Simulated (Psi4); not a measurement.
# S2F2 (Difluorodisulfane): PBE/6-311+G(d,p)

Aim: the vertical ionisation energy of S2F2 (Difluorodisulfane) at PBE/6-311+G**, from 2 runs. 

The calculation is run with Psi4 1.11.

### 1 The system as given

The species is S2F2 (4 atoms), meant as a singlet with charge 0. As SMILES, `FSSF`. The coordinates come from a PBE0-D4/def2-TZVP relaxation.

Bond lengths: F1–S2 1.631 Å, S2–S3 1.890 Å, S3–F4 1.631 Å. Angles: F1–S2–S3 108.6°, S2–S3–F4 108.6°.

### 2 A single-point energy at PBE/6-311+G(d,p)

input.in reads:

```
memory 2200 MB

molecule {
  0 1
  F     -1.783750    -0.199930    -0.621590
  S     -0.467670     0.764150    -0.632370
  S      1.044990    -0.276390    -0.184720
  F      1.206410    -0.287820     1.438680
  symmetry c1
  no_reorient
  no_com
}

set basis 6-311+G**
set puream true
set e_convergence 1e-09
set d_convergence 1e-08
set scf_type pk
set dft_radial_points 99
set dft_spherical_points 590

energy('pbe')
```

On the command line:

```sh
$ psi4 -i input.in -o input.out -n 1
```

input.out:

```text
[...]
  Running in c1 symmetry.
[...]
  Nuclear repulsion =  230.128319113788450
[...]
  Multiplicity = 1
[...]
  Nalpha       = 25
  Nbeta        = 25
[...]
    Number of basis functions: 104
[...]
   @RKS iter   1:  -995.50059102889008    9.08505e-02   6.31080e-03 ADIIS/DIIS
[...]
   @RKS iter  12:  -995.58964920379708    1.13687e-13   8.17957e-09 DIIS
[...]
    Orbital Energies [Eh]
    ---------------------
    Doubly Occupied:
       1A    -88.155713     2A    -88.155712     3A    -24.281798
       4A    -24.281795     5A     -7.785716     6A     -7.785589
       7A     -5.811146     8A     -5.810915     9A     -5.803844
      10A     -5.803266    11A     -5.795789    12A     -5.795788
      13A     -1.137481    14A     -1.132712    15A     -0.804966
      16A     -0.625357    17A     -0.512489    18A     -0.455351
      19A     -0.444750    20A     -0.412458    21A     -0.411026
      22A     -0.391111    23A     -0.325866    24A     -0.277079
      25A     -0.270718
[...]
  @RKS Final Energy:  -995.58964920379708
   => Energetics <=
    Nuclear Repulsion Energy =            230.1283191137884501
    One-Electron Energy =               -1835.5875892191088496
    Two-Electron Energy =                 681.6766894885679449
    DFT Exchange-Correlation Energy =     -71.8070685870446113
    Empirical Dispersion Energy =           0.0000000000000000
    VV10 Nonlocal Energy =                  0.0000000000000000
    Total Energy =                       -995.5896492037970802
[...]
 Multipole Moments:
 ------------------------------------------------------------------------------------
     Multipole            Electronic (a.u.)      Nuclear  (a.u.)        Total (a.u.)
 ------------------------------------------------------------------------------------
 L = 1.  Multiply by 2.5417464519 to convert [e a0] to [Debye]
 Dipole X            :         -7.3049988            7.6364967            0.3314978
 Dipole Y            :         -6.1722459            6.4522998            0.2800539
 Dipole Z            :         10.3393913          -10.8085342           -0.4691429
 Magnitude           :                                                    0.6390744
[...]
```

Wall time 13 s (1 thread of AMD EPYC 7R43 (Zen 3), shared host); peak memory 0.89 GiB.

### 3 The doublet cation: energy and gradient at UPBE/6-311+G(d,p)

f2s2.py reads:

```python
import psi4

psi4.set_memory('2200 MB')
psi4.set_num_threads(1)
psi4.core.set_output_file('output.dat', False)

molecule = psi4.geometry("""
1 2
F     -1.783750    -0.199930    -0.621590
S     -0.467670     0.764150    -0.632370
S      1.044990    -0.276390    -0.184720
F      1.206410    -0.287820     1.438680
units angstrom
symmetry c1
no_reorient
no_com
""")

psi4.set_options({
    'basis': '6-311+G**',
    'reference': 'uks',
    'puream': True,
    'e_convergence': 1e-09,
    'd_convergence': 1e-08,
    'scf_type': 'pk',
    'dft_radial_points': 99,
    'dft_spherical_points': 590,
    'maxiter': 100,
})

e_tot, wfn = psi4.gradient('pbe', return_wfn=True)
psi4.oeprop(wfn, 'DIPOLE', 'LOWDIN_CHARGES', 'QUADRUPOLE')
print('gradient / Eh bohr^-1')
print(e_tot.np.round(6))
print(f'energy = {wfn.energy():.10f} Eh')
```

On the command line:

```sh
$ python f2s2.py
```

output.dat:

```text
[...]
  Running in c1 symmetry.
[...]
  Nuclear repulsion =  230.128319113788450
[...]
  Multiplicity = 2
[...]
  Nalpha       = 25
  Nbeta        = 24
[...]
    Number of basis functions: 104
[...]
   @UKS iter   1:  -995.12738513026682    4.64056e-01   5.48084e-03 DIIS/ADIIS
[...]
   @UKS iter  16:  -995.19316891775838   -5.34328e-12   9.13391e-09 DIIS
[...]
   @S^2 Observed:                7.548455421E-01
[...]
    Orbital Energies [Eh]
    ---------------------
    Alpha Occupied:
       1A    -88.449365     2A    -88.449364     3A    -24.557970
       4A    -24.557968     5A     -8.077054     6A     -8.076926
       7A     -6.101452     8A     -6.101121     9A     -6.094119
      10A     -6.093702    11A     -6.090957    12A     -6.090895
      13A     -1.404594    14A     -1.399140    15A     -1.090102
      16A     -0.896507    17A     -0.779431    18A     -0.721594
      19A     -0.707013    20A     -0.678754    21A     -0.672575
      22A     -0.648675    23A     -0.587398    24A     -0.553771
      25A     -0.545870
    Alpha Virtual:
[...]
  @UKS Final Energy:  -995.19316891775838
   => Energetics <=
    Nuclear Repulsion Energy =            230.1283191137884501
    One-Electron Energy =               -1821.8409296463555620
    Two-Electron Energy =                 667.9607222436076199
    DFT Exchange-Correlation Energy =     -71.4412806287988928
    Empirical Dispersion Energy =           0.0000000000000000
    VV10 Nonlocal Energy =                  0.0000000000000000
    Total Energy =                       -995.1931689177583849
[...]
  -Total Gradient:
     Atom            X                  Y                   Z
    ------   -----------------  -----------------  -----------------
       1        0.007346082907    -0.001176778011    -0.014741313607
       2        0.037840250527    -0.022664243469     0.032416229359
       3       -0.052468428498     0.010305133200    -0.011710177820
       4        0.007297825023     0.013549171574    -0.005986992994
[...]
 Multipole Moments:
 ------------------------------------------------------------------------------------
     Multipole            Electronic (a.u.)      Nuclear  (a.u.)        Total (a.u.)
 ------------------------------------------------------------------------------------
 L = 1.  Multiply by 2.5417464519 to convert [e a0] to [Debye]
 Dipole X            :         -7.0753584            7.6364967            0.5611383
 Dipole Y            :         -5.9782158            6.4522998            0.4740840
 Dipole Z            :         10.0143574          -10.8085342           -0.7941768
 Magnitude           :                                                    1.0818265
 L = 2.  Multiply by 1.3450342976 to convert [e a0^2] to [Debye ang]
 Quadrupole XX       :       -244.4396888          223.9279469          -20.5117420
 Quadrupole XY       :         34.6555468          -36.6196670           -1.9641202
[...]
```

On the terminal:

```text
gradient / Eh bohr^-1
[[ 0.007346 -0.001177 -0.014741]
 [ 0.03784  -0.022664  0.032416]
 [-0.052468  0.010305 -0.01171 ]
 [ 0.007298  0.013549 -0.005987]]
energy = -995.1931689178 Eh
```

Wall time 29 s (1 thread of AMD EPYC 7R43 (Zen 3), shared host); peak memory 0.9 GiB.

### 4 Summary of results

Level: PBE/6-311+G**.

| quantity | value |
| --- | --- |
| singlet S2F2: total energy | -995.58965 Eh |
| singlet S2F2: dipole moment | 1.62 D |
| singlet S2F2: HOMO energy | -7.37 eV |
| singlet S2F2: LUMO energy | -2.88 eV |
| singlet S2F2: HOMO–LUMO gap | 4.49 eV |
| doublet cation: total energy | -995.19317 Eh |
| doublet cation: HOMO energy (highest over α and β) | -14.49 eV |
| doublet cation: LUMO energy (lowest over α and β) | -14.25 eV |
| doublet cation: ⟨S²⟩ | 0.755 |
| doublet cation: largest force on an atom | 2.815 eV/Å |
| vertical ionisation energy (to the doublet cation) | 10.789 eV |

The vertical ionisation energy comes to 10.79 eV (1041 kJ/mol). The negative HOMO energy of the first species, 7.37 eV, lies 3.42 eV below that difference.
